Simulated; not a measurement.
**AlBH2 (triplet): from Hartree-Fock to the top rungs at distance B1–H3 = 2.600 Å, 6-31G**

How much of the correlation energy of AlBH2 (triplet) does each wave-function method recover here?

The runs use an electronic-structure code, Gaussian basis; 6-31G, core rule «outside noble gas», up to 6 orbitals frozen.

The runs, in order: UHF; CCSD(T) on ROHF; CCSD(T) on UHF; BCCD(T) on ROHF; CISD; CCSDT(Q) on ROHF; CCSDT(Q) on UHF; CASSCF and MRCISD+Q, 4 electrons in 4 orbitals; CASSCF and NEVPT2, 4 electrons in 4 orbitals; CASSCF and MRCISD+Q, 8 electrons in 10 orbitals; CASSCF and NEVPT2, 8 electrons in 10 orbitals; Full CI.

16 further runs of the same task are left out: 1 for a mislabelled method, 12 that didn't finish, 3 set aside as unsound or not needed.

### Step 1. The system

The geometry derives from a PBE0/def2-TZVP stationary point (not a proven minimum). One bond is set to the value named and the two fragments are kept rigid.

4 atoms, charge 0, spin multiplicity 3.

Atoms are counted from 1 here; the program's logs count them from 0.

Bond lengths: B1–Al2 2.058 Å, B1–H4 1.195 Å. Angles: Al2–B1–H4 115.6°.

Geometry (Å):

```xyz
4

B     0.00000   -0.03207    1.35350
Al    0.00000   -0.03207   -0.70478
H     0.00000    2.31208    2.47822
H     0.00000   -1.10968    1.87054
```

### Step 2. UHF

File in.yaml:

```yaml
crystal:
  periodic: [false, false, false]
  atoms:
    - {symbol: B, position_ang: [0.000000, -0.032068, 1.353500]}
    - {symbol: Al, position_ang: [0.000000, -0.032068, -0.704777]}
    - {symbol: H, position_ang: [0.000000, 2.312075, 2.478219]}
    - {symbol: H, position_ang: [0.000000, -1.109680, 1.870538]}
basis:
  gaussian: {orbitals: 6-31G}
magnetization: {spin_polarized: true, initial_magnetization: 2}
hamiltonian: {xc: hf}
output: {orbitals: {seedname: orbitals}}
```

The run is started by

```bash
$ dft run in.yaml --threads 1 --pin off --events-out ev --progress --plain --max-ram 2393MiB
```

Further steps of the session: CCSD(T) on ROHF; CCSD(T) on UHF; BCCD(T) on ROHF; CISD; CCSDT(Q) on ROHF; CCSDT(Q) on UHF; CASSCF and MRCISD+Q, 4 electrons in 4 orbitals; CASSCF and NEVPT2, 4 electrons in 4 orbitals; CASSCF and MRCISD+Q, 8 electrons in 10 orbitals; CASSCF and NEVPT2, 8 electrons in 10 orbitals; Full CI.

Q: Predict the results of all the runs planned. Wanted: FCI below the RHF energy; RMP2 from FCI; UMP2 from FCI; RCCSD from FCI; RCCSD(T) from FCI; UCCSD(T) from FCI; RCCSDT(Q) from FCI; UCCSDT(Q) from FCI; NEVPT2 pair from FCI.

The runs gave:

```
                         quantity                                                                   value
         FCI below the RHF energy                                                              -3.3461 eV
                    RMP2 from FCI                                                             +1628.4 meV
                    UMP2 from FCI                                                             +1338.9 meV
                   RCCSD from FCI                                                              +329.2 meV
                RCCSD(T) from FCI                                                               +55.1 meV
                UCCSD(T) from FCI                                                              +143.7 meV
               RCCSDT(Q) from FCI                                                                +3.6 meV
               UCCSDT(Q) from FCI                                                                +3.7 meV
             NEVPT2 pair from FCI                                                              +872.1 meV
           MRCISD+Q pair from FCI                                                               +85.6 meV
          NEVPT2 valence from FCI                                                              +210.4 meV
levels within 1 kcal/mol (43 meV)  RCCSDT, UCCSDT, RCCSDT(Q), UCCSDT(Q), MRCISD valence, MRCISD+Q valence
                    T1 diagnostic                                                                   0.056
   effectively unpaired electrons                                                                    2.69
```

**Reading.** RCCSD(T) misses by +55.1 meV, 1.6 % of the correlation energy. CCSD(T) misses by +55.1 meV on the restricted determinant and by +143.7 meV on the unrestricted one; the two need not hold the same state or core. The occupations show some static correlation. Of the multireference levels listed MRCISD+Q valence comes nearest in total energy (+13.5 meV), which doesn't show that its space is the better one. Coupled cluster took another determinant than the lowest Hartree-Fock one. These misses are within one basis, not against nature; the frozen cores of restricted and unrestricted runs differ, which can shift their rows.

Time and hardware: 12 timed runs behind this (inputs of 4 atoms) took 0.69 s to 1.9 min of wall time each (median 4.3 s), on one thread of Arm Neoverse V1. Among them: BCCD(T)/6-31G, 3.8 s; CCSD(T)/6-31G (2 runs), 3.9 to 4.8 s each; CCSDT(Q)/6-31G (2 runs), 7.5 to 9 s each. Each time covers all that its run computed. The hosts were shared, so the times are rough. The program was a development build.
